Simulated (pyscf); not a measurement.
# Routes from H₂Ga–SeH + hydrogen fluoride (HF)

Candidate steps break at most two bonds and form at most two. Each was searched with GFN2-xTB (tblite) first. Single points on ωB97X-D3(BJ)/def2-SVP structures (PySCF, gas phase). Energies: ωB97M-D3(BJ)/def2-TZVP, eV, from the separated reactants, singlet surface; ΔG‡ with ideal gas, 1 atm, RRHO with modes under 100 cm⁻¹ raised to 100, one conformer, R ln 2 for chiral ones without a mode under 150 cm⁻¹.

```csv
products,type,ΔE‡,ΔE,ΔG‡ 298 K,ΔG‡ 900 K,ν‡ (cm⁻¹)
H₂Se + F–GaH₂,four-centre exchange,-0.03,+0.07,–,–,752i
F–GaH–SeH + H₂,four-centre exchange,0.35,-0.77,0.73,1.61,1073i
```

A dash marks a saddle under its separated products, where this table gives no free-energy barrier. Row 1: On the reactant side the descent ends in an adduct with a F–Ga contact, 0.43 eV under the separated species and 0.37 eV under the saddle at ωB97X-D3(BJ)/def2-TZVP. On the product side the descent ends in an adduct with a Ga–Se contact, 0.66 eV under the separated species and 0.34 eV under the saddle at ωB97X-D3(BJ)/def2-TZVP. Row 2: On the reactant side the descent ends in a complex (not fully relaxed), 0.26 eV under the separated species and 0.56 eV under the saddle at ωB97X-D3(BJ)/def2-TZVP. 

Plain bond fissions and candidates not yet searched are not listed, and one of them may be faster. Each barrier is that of the saddle found; lower ones may exist. Elements up to Kr have no core potential and no relativistic terms here.
